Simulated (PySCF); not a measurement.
Static response to an electric field

Species: C4H11P.
Cartesian coordinates in Å at the PBE0-D3(BJ)/def2-SVP level; atoms count from 1:
```
atom  x, y, z in Å
C1     2.7502    0.2564   -0.4724
C2     1.3932   -0.4311   -0.4349
P3     0.1648    0.4773    0.6312
C4    -1.3977   -0.4265    0.1697
C5    -2.6466    0.2643    0.6976
H6     3.1706    0.3714    0.5389
H7     3.4726   -0.3184   -1.0724
H8     2.6795    1.2623   -0.9160
H9     0.9912   -0.5646   -1.4531
H10    1.4915   -1.4407   -0.0006
H11   -0.0223    1.5974   -0.2417
H12   -1.3101   -1.4364    0.6056
H13   -1.4540   -0.5597   -0.9236
H14   -2.6117    0.3768    1.7924
H15   -2.7619    1.2715    0.2664
H16   -3.5543   -0.3069    0.4480
```

Level: CAM-B3LYP/def2-SVPD (PySCF), static field, nuclei fixed, core orbitals frozen in the response. The polarisability tensor in these axes (au):

```
x   95.48  0.44 -6.00
y    0.44 70.93  2.20
z   -6.00  2.20 69.07
```

Question: Diagonalise the tensor; give its mean and Δα, where Δα² is half the sum of the squared differences of the eigenvalues.

Answer: Principal values 66.61, 72.09 and 96.78 au; mean 78.49 au = 11.63 Å³ = 12.94 × 10⁻⁴⁰ C²·m²/J; Δα = 27.83 au (35 % of the mean).

Question: What is the dipole moment, and where does it point?

Answer: (-0.24, -0.74, -1.11) D, 1.35 D in size, pointing from the negative to the positive side. Measured along this direction, the outermost atoms are H6 and H14 at the negative end and H9 and H13 at the positive end.

Question: Give the principal axes and the span of the nuclei along them.

Answer: Largest value along (0.98, 0.00, -0.21), where the nuclei span 7.19 Å; middle along (0.10, 0.89, 0.45), 2.44 Å; least along (0.19, -0.46, 0.87), 1.89 Å. The response follows the extents in order.

Question: Traceless (Buckingham) quadrupole moment about the centre of nuclear charge: eigenvalues?

Answer: -3.54, 1.22, 2.33 D·Å. The values depend on the origin, since the dipole doesn't vanish. The electronic extent ⟨r²⟩ about the same centre is 846 bohr², a root-mean-square distance of 2.18 Å for the 50 electrons.

Question: Find the Langevin capture rate constant for H3+ (3.023 u) meeting this molecule (90.060 u), k = 2.342 × 10⁻⁹ cm³/s × √(α in Å³ / reduced mass in u).

Answer: The reduced mass is 2.93 u, so k = 4.67 × 10⁻⁹ cm³/s. The formula leaves out the permanent dipole, which adds to the capture rate.

Question: Rayleigh depolarisation ratio (linearly polarised light, static tensor)?

Answer: ρ = 3Δα²/(45ᾱ² + 4Δα²) = 2324.0/(277249 + 3098.7) = 0.00829.

Question: How large is μ²/3kT at 298 K beside α?

Answer: In Gaussian units μ²/3kT = 14.87 Å³ against 11.63 Å³, a ratio of 1.28; the Debye molar polarisation (4π/3)N_A(α + μ²/3kT) is 66.8 cm³/mol, leaving out the vibrational part.

The structure is a single PBE0-D3(BJ)/def2-SVP conformer in the gas phase; no vibrational or solvent corrections.

These values come from a run that also computed excited states. On AMD EPYC 9R45, one thread, shared host, this took 17 s wall and 0.99 GiB of memory at its peak.
